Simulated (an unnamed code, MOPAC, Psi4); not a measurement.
Interaction energy of CH4 ··· Br2 (SMILES C and BrBr). Monomers: optimised at B3LYP-D3(BJ) (def2-TZVP), held rigid. Orientation: lowest of the rigid-body minima from ten starts at GFN2-xTB. Only R, the distance of the centres of mass, is varied, so the lowest point isn't the relaxed dimer.

Geometry at R = 4.95 Å (first 5 atoms: monomer A):
```
7

C      0.0000     0.0000     0.0000
H      0.7996    -0.6236     0.3976
H      0.4307     0.8356    -0.5501
H     -0.6065     0.3799     0.8210
H     -0.6237    -0.5919    -0.6685
Br    -1.4371     1.1270     3.3309
Br    -2.0736     1.7577     5.4662
```

Computed with: MP2/aug-cc-pVTZ = MP2 on RHF/aug-cc-pVTZ, cores with 3d frozen, counterpoise-corrected (unnamed code); AM1, restricted, heats of formation (MOPAC); M06-2X/def2-TZVP, counterpoise-corrected (Psi4); CCSD/aug-cc-pVTZ = CCSD on RHF/aug-cc-pVTZ, cores with 3d frozen, counterpoise-corrected (unnamed code); RHF/aug-cc-pVTZ, counterpoise-corrected (unnamed code).

Interaction energies in kJ/mol (negative: bound); R is the distance of the centres of mass, d the H4···Br6 distance.

```tsv
R / Å	d / Å	MP2/aug-cc-pVTZ	AM1	M06-2X/def2-TZVP	CCSD/aug-cc-pVTZ	RHF/aug-cc-pVTZ
4.37	2.17	9.13	-0.35	12.66	14.29	27.84
4.49	2.29	4.11	-0.42	6.96	8.12	19.28
4.70	2.50	-0.38	0.21	1.80	2.23	10.17
4.95	2.75	-2.07	0.13	-0.06	-0.47	4.84
5.13	2.93	-2.23	-0.06	-0.31	-1.08	2.90
5.41	3.21	-1.89	-0.03	-0.39	-1.18	1.39
5.66	3.46	-1.46	0.07	-0.47	-0.98	0.78
6.01	3.81	-0.96	0.07	-0.49	-0.67	0.39
6.48	4.28	-0.54	0.03	-0.31	-0.38	0.19
7.07	4.87	-0.28	0.00	-0.09	-0.19	0.09
8.08	5.87	-0.10	0.00	0.02	-0.07	0.04
9.48	7.27	-0.04	0.00	0.01	-0.02	0.01
```

Lowest grid point: MP2/aug-cc-pVTZ -2.23 kJ/mol at R = 5.13 Å; AM1 -0.42 kJ/mol at R = 4.49 Å; M06-2X/def2-TZVP -0.49 kJ/mol at R = 6.01 Å; CCSD/aug-cc-pVTZ -1.18 kJ/mol at R = 5.41 Å; RHF/aug-cc-pVTZ 0.01 kJ/mol at R = 9.48 Å.
